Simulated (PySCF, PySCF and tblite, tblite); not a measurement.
# n-pentane (C₅H₁₂): conformers and averaged spectra

Aim: find the conformers of n-pentane (C₅H₁₂) (`CCCCC`), weigh them, and average their properties.

Programs: PySCF 2.14.0 with density-fitted response routines of our own, and tblite 0.8.0. All values are computed, except where a source is named. Atoms count from 0 throughout.

## 1. The molecule as given

17 atoms, charge 0, multiplicity 1; geometry from: MMFF94s geometry.

Bonds of the start (Å): C0–C1 1.52, C0–H5 1.08, C0–H6 1.10, C0–H7 1.10, C1–C2 1.52, C1–H8 1.10, C1–H9 1.11, C2–C3 1.54, C2–H10 1.10, C2–H11 1.10, C3–C4 1.52, C3–H12 1.08, C3–H13 1.10, C4–H14 1.08, C4–H15 1.09, C4–H16 1.10.

## 2. GFN2-xTB relaxation, conformer 1

Job settings and geometry (Å):

```
{"job": {"xc": "GFN2-xTB", "basis": "xTB", "kind": "relax"}, "charge": 0, "multiplicity": 1}
C      2.119000     0.608900    -0.408600
C      1.381200    -0.482100     0.345300
C     -0.089900    -0.199900     0.584500
C     -0.913600    -0.150800    -0.721500
C     -2.397000     0.026100    -0.422700
H      3.177100     0.392400    -0.455800
H      1.746800     0.697100    -1.439600
H      1.989600     1.586100     0.088300
H      1.508800    -1.441500    -0.175100
H      1.864400    -0.608900     1.336700
H     -0.507600    -0.978800     1.235100
H     -0.214300     0.751200     1.118500
H     -0.577800     0.664200    -1.342800
H     -0.763900    -1.090700    -1.274700
H     -2.789600    -0.786900     0.178500
H     -2.962600     0.056700    -1.355500
H     -2.577300     0.968900     0.107500
```

Started as:

```bash
> OMP_NUM_THREADS=1 python ens_run.py task.json out
```

One launch serves the whole session.

The log of the run:

```text
step      E/eV     max force
  0    -457.89705    0.912
  1    -457.92246    0.137
  2    -457.92423    0.112
  3    -457.92643    0.054
  4    -457.92677    0.049
  5    -457.92713    0.035
  6    -457.92713    0.035
  7    -457.92722    0.026
  8    -457.92736    0.018
  9    -457.92739    0.017
 10    -457.92748    0.018
 11    -457.92754    0.020
 12    -457.92760    0.018
 13    -457.92764    0.020
 14    -457.92769    0.022
 15    -457.92775    0.021
 16    -457.92781    0.016
 17    -457.92785    0.014
 18    -457.92788    0.012
 19    -457.92790    0.012
 20    -457.92791    0.009
 21    -457.92792    0.008
 22    -457.92793    0.008
 23    -457.92794    0.009
 24    -457.92796    0.010
 25    -457.92797    0.007
 26    -457.92797    0.007
 27    -457.92798    0.007
 28    -457.92799    0.009
 29    -457.92799    0.010
 30    -457.92800    0.007
 31    -457.92801    0.009
 32    -457.92803    0.011
 33    -457.92804    0.010
 34    -457.92805    0.009
 35    -457.92805    0.008
 36    -457.92806    0.006
 37    -457.92807    0.008
 38    -457.92808    0.007
 39    -457.92808    0.005
 40    -457.92809    0.005
 41    -457.92809    0.005
 42    -457.92810    0.006
 43    -457.92810    0.007
 44    -457.92811    0.005
 45    -457.92811    0.007
 46    -457.92812    0.008
 47    -457.92813    0.007
 48    -457.92814    0.006
 49    -457.92814    0.005
 50    -457.92815    0.006
 51    -457.92815    0.006
 52    -457.92816    0.006
 53    -457.92816    0.005
 54    -457.92817    0.004
 55    -457.92817    0.004
 56    -457.92818    0.005
 57    -457.92818    0.004
 58    -457.92818    0.004
 59    -457.92819    0.005
 60    -457.92819    0.005
 61    -457.92819    0.003
```

The energy fell by 0.031 eV, and the atoms moved 0.03 Å (root mean square).

**GFN2-xTB relaxation, conformer 2**

Job settings and geometry (Å):

```
{"job": {"xc": "GFN2-xTB", "basis": "xTB", "kind": "relax"}, "charge": 0, "multiplicity": 1}
C     -2.478700    -0.257500     0.398300
C     -1.265500     0.559800     0.001300
C      0.015200    -0.303600     0.038500
C      1.235800     0.525500    -0.364100
C      2.497700    -0.330900    -0.325400
H     -2.646700    -1.089500    -0.295300
H     -2.384600    -0.658000     1.406800
H     -3.375100     0.381100     0.379600
H     -1.403500     0.970600    -0.990100
H     -1.157600     1.398000     0.707000
H      0.144000    -0.721400     1.037000
H     -0.111700    -1.148100    -0.653100
H      1.097200     0.937700    -1.349800
H      1.361600     1.360900     0.331200
H      2.420200    -1.155800    -1.034300
H      2.677200    -0.735600     0.679100
H      3.367400     0.278800    -0.612100
```

The log of the run:

```text
step      E/eV     max force
  0    -457.91914    0.854
  1    -457.94563    0.216
  2    -457.94856    0.114
  3    -457.95084    0.084
  4    -457.95158    0.065
  5    -457.95218    0.039
  6    -457.95218    0.039
  7    -457.95233    0.034
  8    -457.95256    0.024
  9    -457.95260    0.020
 10    -457.95270    0.016
 11    -457.95272    0.010
 12    -457.95274    0.008
 13    -457.95275    0.007
 14    -457.95276    0.007
 15    -457.95277    0.007
 16    -457.95277    0.008
 17    -457.95278    0.006
 18    -457.95279    0.007
 19    -457.95279    0.007
 20    -457.95280    0.006
 21    -457.95280    0.006
 22    -457.95281    0.005
 23    -457.95281    0.006
 24    -457.95281    0.004
```

Gain 0.034 eV; displacement 0.01 Å root mean square.

## 3. GFN2-xTB relaxation, conformer 3

Job settings and geometry (Å):

```
{"job": {"xc": "GFN2-xTB", "basis": "xTB", "kind": "relax"}, "charge": 0, "multiplicity": 1}
C     -1.642300    -0.006800     0.955000
C     -1.248200     0.328300    -0.481700
C     -0.164100    -0.619300    -1.030100
C      1.153900    -0.628900    -0.281200
C      1.848700     0.713600    -0.219500
H     -0.833400     0.165500     1.654000
H     -2.484700     0.637400     1.260200
H     -1.965700    -1.041900     1.047900
H     -2.126500     0.251100    -1.110700
H     -0.909100     1.363100    -0.522300
H     -0.577600    -1.638400    -1.059200
H      0.016000    -0.339800    -2.075200
H      0.999600    -1.004500     0.757700
H      1.826100    -1.354800    -0.768200
H      1.988100     1.127600    -1.232400
H      2.832600     0.616200     0.251500
H      1.279600     1.443500     0.363600
```

The log of the run:

```text
step      E/eV     max force
  0    -457.86633    1.008
  1    -457.89512    0.117
  2    -457.89675    0.111
  3    -457.89875    0.076
  4    -457.89932    0.054
  5    -457.89989    0.053
  6    -457.90012    0.041
  7    -457.90030    0.026
  8    -457.90030    0.026
  9    -457.90036    0.018
 10    -457.90045    0.016
 11    -457.90050    0.020
 12    -457.90061    0.023
 13    -457.90071    0.020
 14    -457.90083    0.030
 15    -457.90098    0.035
 16    -457.90114    0.028
 17    -457.90126    0.024
 18    -457.90132    0.018
 19    -457.90137    0.015
 20    -457.90142    0.015
 21    -457.90145    0.012
 22    -457.90147    0.007
 23    -457.90148    0.007
 24    -457.90148    0.007
 25    -457.90149    0.007
 26    -457.90150    0.007
 27    -457.90150    0.006
 28    -457.90151    0.007
 29    -457.90152    0.009
 30    -457.90153    0.009
 31    -457.90155    0.012
 32    -457.90157    0.014
 33    -457.90161    0.020
 34    -457.90167    0.023
 35    -457.90175    0.025
 36    -457.90183    0.021
 37    -457.90191    0.020
 38    -457.90198    0.018
 39    -457.90204    0.019
 40    -457.90208    0.013
 41    -457.90211    0.011
 42    -457.90213    0.014
 43    -457.90216    0.015
 44    -457.90220    0.016
 45    -457.90222    0.011
 46    -457.90225    0.011
 47    -457.90227    0.011
 48    -457.90228    0.009
 49    -457.90230    0.009
 50    -457.90231    0.008
 51    -457.90232    0.008
 52    -457.90233    0.009
 53    -457.90233    0.006
 54    -457.90234    0.004
 55    -457.90234    0.004
 56    -457.90234    0.004
 57    -457.90235    0.004
 58    -457.90235    0.005
 59    -457.90235    0.004
```

Gain 0.036 eV; displacement 0.06 Å root mean square.

GFN2-xTB relaxation, conformer 4:

Job settings and geometry (Å):

```
{"job": {"xc": "GFN2-xTB", "basis": "xTB", "kind": "relax"}, "charge": 0, "multiplicity": 1}
C      1.636900    -0.823300    -0.385300
C      1.265800     0.656100    -0.499800
C      0.042900     1.060500     0.316300
C     -1.277900     0.432100    -0.162300
C     -1.648500    -0.830300     0.633700
H      1.693100    -1.137900     0.658100
H      0.891300    -1.442800    -0.898500
H      2.603400    -1.001100    -0.855300
H      2.128000     1.238200    -0.129800
H      1.127700     0.913900    -1.540900
H      0.195200     0.875200     1.379100
H     -0.071400     2.148700     0.206200
H     -2.091100     1.152900     0.001400
H     -1.239100     0.203300    -1.229300
H     -1.746400    -0.600100     1.696600
H     -0.908400    -1.620200     0.519500
H     -2.608700    -1.213200     0.280200
```

The log of the run:

```text
step      E/eV     max force
  0    -457.81668    0.906
  1    -457.83616    0.247
  2    -457.83955    0.182
  3    -457.84240    0.074
  4    -457.84298    0.055
  5    -457.84362    0.057
  6    -457.84388    0.045
  7    -457.84421    0.043
  8    -457.84441    0.037
  9    -457.84441    0.037
 10    -457.84451    0.035
 11    -457.84470    0.022
 12    -457.84476    0.025
 13    -457.84494    0.033
 14    -457.84505    0.038
 15    -457.84521    0.038
 16    -457.84537    0.037
 17    -457.84556    0.033
 18    -457.84573    0.026
 19    -457.84584    0.022
 20    -457.84590    0.016
 21    -457.84594    0.017
 22    -457.84598    0.015
 23    -457.84602    0.017
 24    -457.84607    0.017
 25    -457.84611    0.014
 26    -457.84614    0.014
 27    -457.84617    0.012
 28    -457.84620    0.013
 29    -457.84622    0.016
 30    -457.84625    0.017
 31    -457.84628    0.016
 32    -457.84633    0.023
 33    -457.84641    0.029
 34    -457.84651    0.026
 35    -457.84660    0.020
 36    -457.84668    0.020
 37    -457.84676    0.019
 38    -457.84684    0.022
 39    -457.84691    0.016
 40    -457.84695    0.013
 41    -457.84697    0.012
 42    -457.84700    0.015
 43    -457.84704    0.017
 44    -457.84709    0.016
 45    -457.84714    0.018
 46    -457.84718    0.019
 47    -457.84723    0.021
 48    -457.84728    0.019
 49    -457.84731    0.015
 50    -457.84734    0.010
 51    -457.84735    0.009
 52    -457.84737    0.008
 53    -457.84738    0.007
 54    -457.84739    0.006
 55    -457.84739    0.005
 56    -457.84739    0.006
 57    -457.84740    0.006
 58    -457.84740    0.005
 59    -457.84741    0.005
 60    -457.84741    0.005
 61    -457.84742    0.008
 62    -457.84743    0.009
 63    -457.84744    0.009
 64    -457.84745    0.009
 65    -457.84746    0.011
 66    -457.84747    0.010
 67    -457.84748    0.009
 68    -457.84750    0.009
 69    -457.84751    0.008
 70    -457.84752    0.007
 71    -457.84753    0.007
 72    -457.84753    0.004
 73    -457.84754    0.004
```

Relaxing gained 0.031 eV and moved the atoms by 0.07 Å on average (rms).

## 4. DFT optimisation, start 1: PBE0-D3(BJ)/def2-SVP

Job settings and geometry (Å):

```
{"job": {"kind": "geom", "xc": "PBE0", "basis": "def2-SVP", "d3": "d3bj", "grid": 1, "maxiter": 40}, "charge": 0, "multiplicity": 1}
C      2.119807     0.617084    -0.398251
C      1.385589    -0.489842     0.349622
C     -0.096019    -0.186529     0.574532
C     -0.916234    -0.163531    -0.713506
C     -2.401358     0.023619    -0.427387
H      3.182422     0.391980    -0.457415
H      1.740164     0.722777    -1.411034
H      1.999580     1.568097     0.116349
H      1.481223    -1.426670    -0.204442
H      1.862464    -0.632571     1.322547
H     -0.511166    -0.949310     1.238402
H     -0.193153     0.777325     1.080068
H     -0.572253     0.648786    -1.355690
H     -0.766668    -1.101998    -1.252777
H     -2.778909    -0.792668     0.185028
H     -2.970722     0.048935    -1.353736
H     -2.571766     0.956548     0.105827
```

The log of the run:

```text
step      E/eV     max force
  0     -5371.09195   0.8823
  1     -5371.14176   0.1906
  2     -5371.14268   0.0140
```

Wall time 18 s (1 thread of Arm Neoverse V1, shared host); peak memory 0.49 GiB.

Gain 0.051 eV; displacement 0.03 Å root mean square.

## 5. DFT optimisation, start 2: PBE0-D3(BJ)/def2-SVP

Job settings and geometry (Å):

```
{"job": {"kind": "geom", "xc": "PBE0", "basis": "def2-SVP", "d3": "d3bj", "grid": 1, "maxiter": 40}, "charge": 0, "multiplicity": 1}
C     -2.496038    -0.255432     0.400323
C     -1.265532     0.555193     0.011836
C      0.005667    -0.290015     0.033671
C      1.241629     0.517922    -0.354156
C      2.508067    -0.329193    -0.330087
H     -2.640876    -1.084078    -0.289752
H     -2.384454    -0.661931     1.403375
H     -3.387288     0.367772     0.379818
H     -1.405982     0.968606    -0.989707
H     -1.151743     1.394448     0.702134
H      0.145565    -0.703949     1.035179
H     -0.107792    -1.129073    -0.657007
H      1.101705     0.931638    -1.355638
H      1.354198     1.357023     0.336412
H      2.425128    -1.159801    -1.027897
H      2.677249    -0.734898     0.665181
H      3.373499     0.267798    -0.608940
```

The log of the run:

```text
step      E/eV     max force
  0     -5371.11480   1.0591
  1     -5371.16436   0.1996
  2     -5371.16551   0.0054
```

It took 17 s on 1 thread of Arm Neoverse V1, shared host; peak memory 0.49 GiB.

The energy fell by 0.051 eV, and the atoms moved 0.02 Å (root mean square).

## 6. DFT optimisation, start 3: PBE0-D3(BJ)/def2-SVP

Job settings and geometry (Å):

```
{"job": {"kind": "geom", "xc": "PBE0", "basis": "def2-SVP", "d3": "d3bj", "grid": 1, "maxiter": 40}, "charge": 0, "multiplicity": 1}
C     -1.683617    -0.040726     0.955484
C     -1.233620     0.335979    -0.451235
C     -0.168884    -0.604787    -1.017740
C      1.153970    -0.618444    -0.250043
C      1.873069     0.725338    -0.265707
H     -0.876997     0.087048     1.672653
H     -2.514485     0.588797     1.266891
H     -2.010209    -1.078240     0.985746
H     -2.099812     0.306639    -1.117194
H     -0.859336     1.360869    -0.451886
H     -0.572764    -1.620565    -1.030475
H      0.031796    -0.317665    -2.053319
H      0.978642    -0.926263     0.781921
H      1.802694    -1.370212    -0.706807
H      2.006385     1.073870    -1.287830
H      2.854210     0.633781     0.195211
H      1.311961     1.476611     0.283810
```

The log of the run:

```text
step      E/eV     max force
  0     -5371.08604   0.7005
  1     -5371.13145   0.2007
  2     -5371.13305   0.0432
  3     -5371.13361   0.0300
  4     -5371.13365   0.0132
```

Run time: 30 s. Hardware: 1 thread of Arm Neoverse V1, shared host; peak memory 0.54 GiB.

The energy fell by 0.048 eV, and the atoms moved 0.08 Å (root mean square).

## 7. DFT optimisation, start 4: PBE0-D3(BJ)/def2-SVP

Job settings and geometry (Å):

```
{"job": {"kind": "geom", "xc": "PBE0", "basis": "def2-SVP", "d3": "d3bj", "grid": 1, "maxiter": 40}, "charge": 0, "multiplicity": 1}
C      1.635962    -0.811385    -0.405533
C      1.273031     0.665833    -0.493803
C      0.041939     1.052786     0.328106
C     -1.267223     0.414948    -0.158834
C     -1.675420    -0.814379     0.646108
H      1.758539    -1.112769     0.632728
H      0.866395    -1.429773    -0.859697
H      2.571358    -1.000265    -0.928551
H      2.121132     1.257602    -0.139417
H      1.102127     0.933224    -1.539601
H      0.208937     0.783740     1.373252
H     -0.053496     2.140367     0.284883
H     -2.072765     1.149415    -0.087850
H     -1.169397     0.145297    -1.212399
H     -1.838326    -0.546582     1.688132
H     -0.909342    -1.583344     0.608506
H     -2.600450    -1.232684     0.254060
```

The log of the run:

```text
step      E/eV     max force
  0     -5370.99649   0.7476
  1     -5371.04873   0.1828
  2     -5371.04882   0.0784
  3     -5371.05088   0.0457
  4     -5371.05108   0.0455
  5     -5371.05135   0.0392
  6     -5371.05156   0.0168
```

It took 41 s on 1 thread of Arm Neoverse V1, shared host; peak memory 0.54 GiB.

Gain 0.055 eV; displacement 0.10 Å root mean square.

[end of part 1 of 4]
